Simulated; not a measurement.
One change: `C=NC(=N)F` becomes `N=C(O)F`.

PBE0-D4/def2-TZVP geometries, multiplicity 1. Each molecule was computed in one conformer, which needn't be the lowest.

```
                                      property  `C=NC(=N)F`
             LUMO energy (PBE/def2-TZVPP) / eV        -3.12
         HOMO–LUMO gap (B3LYP/def2-TZVPP) / eV         6.02
       HOMO–LUMO gap (ωB97M-V/def2-TZVPP) / eV        11.19
           HOMO–LUMO gap (PBE/def2-TZVPP) / eV         3.85
            LUMO energy (PBE0/def2-TZVPP) / eV        -2.10
zero-point energy (PBE0-D4/def2-TZVP) / kJ/mol        145.5
```

**Question.** What does the change do to each property? (Estimate.)

**Answer.** The calculation gave: 
| property | `N=C(O)F` | shift |
| --- | --- | --- |
| LUMO energy (PBE/def2-TZVPP) / eV | -0.27 | 2.85 |
| HOMO–LUMO gap (B3LYP/def2-TZVPP) / eV | 8.74 | 2.72 |
| HOMO–LUMO gap (ωB97M-V/def2-TZVPP) / eV | 13.21 | 2.02 |
| HOMO–LUMO gap (PBE/def2-TZVPP) / eV | 6.83 | 2.98 |
| LUMO energy (PBE0/def2-TZVPP) / eV | 0.84 | 2.94 |
| zero-point energy (PBE0-D4/def2-TZVP) / kJ/mol | 102.7 | -42.8 |

With PBE0 the HOMO rises by 0.07 eV and the LUMO rises by 2.94 eV, so the gap widens by about 2.87 eV. PBE moves the HOMO by -0.13 eV and ωB97M-V by 0.17 eV. The zero-point energy changes by -42.8 kJ/mol with -6 modes.

B3LYP here is the variant with VWN-RPA as its local correlation; programs differ in this.

Positive LUMOs are unbound, so they and the gaps depend on the basis.

Wall-clock times of runs on species here (6 to 8 atoms): PBE0-D4/def2-TZVPP single point (2 runs), 1.2 to 2.8 s each; B97M-V/def2-TZVPP single point (2 runs), 4.3 to 8.5 s each; PBE0-D4/def2-TZVP relaxation (2 runs), 15 to 29 s each; PBE0-D4/def2-TZVP vibrational analysis (2 runs), 36 s to 1.8 min each. They ran on 2 threads of Arm Neoverse V1 or Arm Neoverse V2. The hosts were shared with other jobs. The program was a development build.
